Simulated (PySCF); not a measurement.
Compound: 2-cyclopenten-1-one, C5H6O.
SMILES: `C1CCC(C=1)=O`

The closed-shell ground state was solved at several levels (PySCF, density fitting, gas phase, non-relativistic). Isolated species at its GFN2-xTB geometry, gas phase.

```
              level  basis functions  total energy (Eh)  HOMO (eV)  LUMO (eV)  gap (eV)  dipole (D)
CAM-B3LYP/def2-SVPD              171          -269.0297      -8.63      -0.27      8.36        4.13
      PBE0/pcSseg-1              132          -269.0062      -7.10      -1.34      5.76        3.83
```

Estimate the row for B3LYP/pcJ-1, a basis of 222 functions; the other rows only guide the guess.

Total energy -269.3629 Eh, HOMO -6.82 eV, LUMO -1.53 eV, gap 5.29 eV, dipole 3.84 D.

Over all these levels, which gives the widest orbital gap and which the narrowest?

CAM-B3LYP/def2-SVPD (range-separated hybrid) has the widest, 8.36 eV, and B3LYP/pcJ-1 (global hybrid, 20 % exact exchange) the narrowest, 5.29 eV. Functional and basis both differ between the two, so the spread mixes both effects.

How far do the dipole and the HOMO energy spread over the levels?

The dipole runs from 3.83 to 4.13 D (mean 3.93 D) and the HOMO from -8.63 to -6.82 eV.

Wall-clock times with 12 atoms in the input: PBE0/pcSseg-1 NMR shielding, 17 s; TDDFT CAM-B3LYP/def2-SVPD, 21 s; B3LYP/pcJ-1 indirect spin-spin coupling, 29 s. They ran on one thread (processor not recorded). Each time covers all that its run computed.
